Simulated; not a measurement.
Coupled-cluster run, CH2FNO, SMILES `N=C(O)F`.

```yaml
crystal:
  periodic: [false, false, false]
  atoms:
    - {symbol: N, position_ang: [-0.165691, 0.942167, -0.456017]}
    - {symbol: C, position_ang: [-0.079385, -0.235402, -0.049528]}
    - {symbol: O, position_ang: [0.686018, -0.650421, 0.946664]}
    - {symbol: F, position_ang: [-0.734736, -1.278281, -0.538742]}
    - {symbol: H, position_ang: [-0.813311, 1.030498, -1.230425]}
    - {symbol: H, position_ang: [1.149105, 0.127340, 1.281847]}
basis:
  gaussian: {orbitals: def2-SVP}
correlation: {method: ccsd_t}
```

```sh
$ dft run in.yaml --threads 2 --pin off --events-out ev --progress --plain
```

Output of the program, abridged:

```
Functional definition: HF
652 factors; integrals over basis functions are off by at most 1.0e-3 eV
mean field evaluation 1: about -7277.5491 eV, gradient 4.1e1 eV
mean field evaluation 2: about -7277.5540 eV, gradient 4.1e1 eV
mean field evaluation 4: about -7280.9064 eV, gradient 3.0e0 eV
mean field evaluation 8: about -7280.9495 eV, gradient 1.9e-1 eV
mean field evaluation 16: about -7280.9365 eV, gradient 1.3e0 eV
mean field -7280.94972964 eV, -267.5699673592 hartree, gradient 2.8e-6 eV, S^2 0.000000; 0 other end points of the search recorded, 0 dependent functions left out
4 core orbitals not correlated: weight in the atoms' cores, before any rotation towards them, 1.000 or more for the frozen orbitals, at most 0.000 for the correlated occupied ones
reference -7280.94972964 eV, -267.5699673592 hartree; 12, 12 occupied and 50, 50 virtual orbitals, 652 factors
second order -17.86103116 eV of doubles, -0.00000000 eV of singles
cycle   1  -17.80192232 eV  change    5.9e-2 eV  update   9.3e-2
cycle   2  -18.20194021 eV  change   -4.0e-1 eV  update   2.7e-2
cycle   3  -18.31062859 eV  change   -1.1e-1 eV  update   1.4e-2
cycle   4  -18.30428937 eV  change    6.3e-3 eV  update   2.8e-3
cycle   5  -18.30238371 eV  change    1.9e-3 eV  update   9.9e-4
cycle   6  -18.30277477 eV  change   -3.9e-4 eV  update   3.0e-4
cycle   7  -18.30261729 eV  change    1.6e-4 eV  update   7.7e-5
cycle   8  -18.30256808 eV  change    4.9e-5 eV  update   2.7e-5
cycle   9  -18.30257020 eV  change   -2.1e-6 eV  update   9.3e-6
perturbative correction -0.49243291 eV, -0.0180965758 hartree
Total energy: -7299.74473275 eV, -268.2606709839 hartree
```

It took 0.95 s on 2 threads of a server CPU on a shared host, with 0.19 GiB of host memory at the peak.

The correlation energy is -18.795 eV, 2.6 % of it from (T); the T1 diagnostic reads 0.0129.
